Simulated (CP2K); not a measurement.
# AlClF (SMILES [F][Al][Cl]) at MNDOD

Aim: the vertical ionisation energy of AlClF at MNDOD, from 2 runs. 

The results are computed with CP2K 2026.2.

2 further runs of the same task are left out: 2 set aside as unsound or not needed.

### Step 1. The system as given

AlClF has 3 atoms, charge 0, and is taken as a doublet. As SMILES, `[F][Al][Cl]`. The shape comes from GFN2-xTB, which is rough for such elements, and wasn't checked as a minimum.

Bond lengths: F1–Al2 1.664 Å, Al2–Cl3 2.051 Å. Angles: F1–Al2–Cl3 132.1°.

### Step 2. A single-point energy at MNDOD

Input file calc.inp:

```
&FORCE_EVAL
 METHOD Quickstep
 &DFT
  MULTIPLICITY 2
  UKS T
  &QS
   METHOD MNDOD
   EPS_DEFAULT 1.0E-10
   &SE
    &COULOMB
     CUTOFF [angstrom] 50
     RC_RANGE [angstrom] 0
    &END COULOMB
    &EXCHANGE
     CUTOFF [angstrom] 50
     RC_RANGE [angstrom] 0
    &END EXCHANGE
   &END SE
  &END QS
  # cluster boundary conditions
  &POISSON
   PERIODIC NONE
   POISSON_SOLVER ANALYTIC
  &END POISSON
  # self-consistent field
  &SCF
   SCF_GUESS ATOMIC
   EPS_SCF 1.0E-07
   MAX_SCF 50
   &OT
    MINIMIZER DIIS
    PRECONDITIONER FULL_SINGLE_INVERSE
   &END OT
   &OUTER_SCF
    EPS_SCF 1.0E-07
    MAX_SCF 10
   &END OUTER_SCF
  &END SCF
  # extra output
  &PRINT
   &MOMENTS
    PERIODIC F
    REFERENCE COM
    MAX_MOMENT 1
   &END MOMENTS
   &MO_CUBES
    NLUMO 5
    NHOMO -1
    WRITE_CUBE F
   &END MO_CUBES
   &HIRSHFELD OFF
   &END HIRSHFELD
  &END PRINT
 &END DFT
 &SUBSYS
  # vacuum box
  &CELL
   ABC 18.5 17.9 17.2
   PERIODIC NONE
  &END CELL
  &COORD
   F     -1.102140     1.122520    -0.489250
   Al    -0.334980    -0.328550    -0.216760
   Cl     1.437120    -0.793970     0.706020
  &END COORD
  &TOPOLOGY
   &CENTER_COORDINATES
   &END CENTER_COORDINATES
  &END TOPOLOGY
 &END SUBSYS
&END FORCE_EVAL

&GLOBAL
 PROJECT calc
 RUN_TYPE ENERGY
 PRINT_LEVEL MEDIUM
&END GLOBAL
```

Started as:

```console
$ OMP_NUM_THREADS=1 cp2k.psmp -i calc.inp -o calc.out
```

Output:

```text
CP2K| version string:                                       CP2K version 2026.2
[...]
 GLOBAL| Method name                                                        CP2K
[...]
 GLOBAL| Run type                                                         ENERGY
[...]
                             - Atoms:                                          3
[...]
                             - Spherical basis functions:                     22
[...]
 Number of electrons:                                                          9
[...]
     1 OT DIIS     0.80E-01    0.0     0.21728318       -27.0064334635 -2.70E+01
[...]
    19 OT DIIS     0.80E-01    0.0     0.00000008       -29.2553651946 -5.09E-12
  *** SCF run converged in    19 steps ***
  Core-core repulsion energy [eV]:                            488.02109774473138
  Core Hamiltonian energy [eV]:                             -1349.42385394941925
  Two-electron integral energy [eV]:                          130.64756806106206
  Electronic energy [eV]:                                   -1284.10006991888827
  Total energy [eV]:                                         -796.07897217415700
  Atomic reference energy [eV]:                               790.96533024936275
  Heat of formation [kcal/mol]:                              -117.92339354496936
[...]
 SE_DIPOLE| Moment [Debye]          0.04762658       0.73445013       0.10072941
 SE_DIPOLE| Derivative [a.u.]       0.00000000       0.00000000       0.00000000
 *** WARNING in qs_scf_post_se.F:140 :: Printing of MO cube files not ***
 *** implemented for Semi-Empirical method.                           ***
 ENERGY| Total FORCE_EVAL ( QS ) energy [hartree]            -29.255365194605865
[...]
```

Run time: 1.5 s. Hardware: 1 thread of Intel Xeon 6975P-C (Granite Rapids), shared host; peak memory 0.19 GiB.

### Step 3. The singlet cation, same level

Input file qs.inp:

```
&GLOBAL
  PROJECT_NAME qs
  RUN_TYPE ENERGY
  PRINT_LEVEL MEDIUM
&END GLOBAL

&FORCE_EVAL
  METHOD Quickstep
  &DFT
    CHARGE 1
    MULTIPLICITY 1
    &QS
      METHOD MNDOD
      EPS_DEFAULT 1.0E-10
      &SE
        &COULOMB
          CUTOFF [angstrom] 50
          RC_RANGE [angstrom] 0
        &END COULOMB
        &EXCHANGE
          CUTOFF [angstrom] 50
          RC_RANGE [angstrom] 0
        &END EXCHANGE
      &END SE
    &END QS
    ! isolated system
    &POISSON
      PERIODIC NONE
      POISSON_SOLVER ANALYTIC
    &END POISSON
    &SCF
      SCF_GUESS ATOMIC
      EPS_SCF 1.0E-07
      MAX_SCF 40
      &OT ON
        MINIMIZER DIIS
        PRECONDITIONER FULL_ALL
      &END OT
      &OUTER_SCF
        EPS_SCF 1.0E-07
        MAX_SCF 5
      &END OUTER_SCF
    &END SCF
    ! extra output
    &PRINT
      &MOMENTS
        PERIODIC F
        REFERENCE COM
        MAX_MOMENT 1
      &END MOMENTS
      &MO_CUBES
        NLUMO 3
        NHOMO -1
        WRITE_CUBE F
      &END MO_CUBES
      &HIRSHFELD OFF
      &END HIRSHFELD
    &END PRINT
  &END DFT
  ! structure
  &SUBSYS
    ! vacuum box
    &CELL
      ABC [angstrom] 18.5 17.9 17.2
      PERIODIC NONE
    &END CELL
    &COORD
      F     -1.102140     1.122520    -0.489250
      Al    -0.334980    -0.328550    -0.216760
      Cl     1.437120    -0.793970     0.706020
    &END COORD
    &TOPOLOGY
      &CENTER_COORDINATES
      &END CENTER_COORDINATES
    &END TOPOLOGY
  &END SUBSYS
&END FORCE_EVAL
```

Started as:

```console
$ OMP_NUM_THREADS=1 cp2k.psmp -i qs.inp > qs.out 2>&1
```

Output:

```text
CP2K| version string:                                       CP2K version 2026.2
[...]
 GLOBAL| Method name                                                        CP2K
[...]
 GLOBAL| Run type                                                         ENERGY
[...]
                             - Atoms:                                          3
[...]
                             - Spherical basis functions:                     22
[...]
 Number of electrons:                                                         16
[...]
     1 OT DIIS     0.15E+00    0.0     0.36919408       -26.5685178138 -2.66E+01
[...]
    25 OT DIIS     0.15E+00    0.0     0.00000008       -28.9534685396 -5.97E-13
  *** SCF run converged in    25 steps ***
  Core-core repulsion energy [eV]:                            488.02109774473138
  Core Hamiltonian energy [eV]:                             -1310.80349328350212
  Two-electron integral energy [eV]:                           69.83689825739823
  Electronic energy [eV]:                                   -1275.88504415480293
  Total energy [eV]:                                         -787.86394641007178
  Atomic reference energy [eV]:                               790.96533024936275
  Heat of formation [kcal/mol]:                                71.51961603753500
[...]
 SE_DIPOLE| Moment [Debye]          2.21820238       3.46284958       1.56619985
 SE_DIPOLE| Derivative [a.u.]       0.00000000       0.00000000       0.00000000
 *** WARNING in qs_scf_post_se.F:140 :: Printing of MO cube files not ***
 *** implemented for Semi-Empirical method.                           ***
 ENERGY| Total FORCE_EVAL ( QS ) energy [hartree]            -28.953468539610647
[...]
```

Wall time 1 s (1 thread of Intel Xeon 6975P-C (Granite Rapids), shared host); peak memory 0.18 GiB.

### Step 4. Results

Level: MNDOD.

| quantity | value |
| --- | --- |
| doublet AlClF: total energy | -29.25537 Eh |
| doublet AlClF: dipole moment | 0.74 D |
| doublet AlClF: heat of formation | -117.9 kcal/mol |
| singlet cation: total energy | -28.95347 Eh |
| singlet cation: heat of formation | 71.5 kcal/mol |
| vertical ionisation energy (to the singlet cation) | 8.215 eV |

What this shows: Removing an electron at fixed nuclei costs 8.22 eV (793 kJ/mol). Only the singlet of the ionised species was computed; a triplet could lie lower.
